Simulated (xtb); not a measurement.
xtb was given this input:
```
$ xtb mol.xyz --gfn 0 --chrg -1 --uhf 0 --json

# file mol.xyz
6

C      0.00140388    -0.01899720     0.10918779
C      0.01684836    -0.22799011     1.31038999
C     -0.01571971     0.21271738    -1.22260886
H      0.03012627    -0.40766541     2.34308704
H      0.89984787     0.24626573    -1.78481618
H     -0.94516933     0.36701923    -1.74008438
```

Question: What does this run give for the total energy, HOMO-LUMO gap, partial charges in atom order?

Answer: 
| Item | Result |
|---|---|
| total energy | -9.3319 Eh |
| HOMO-LUMO gap | 4.13 eV |
| partial charges in atom order | C1 -0.04, C2 -0.56, C3 -0.46, H4 0.05, H5 0.01, H6 0.01 |
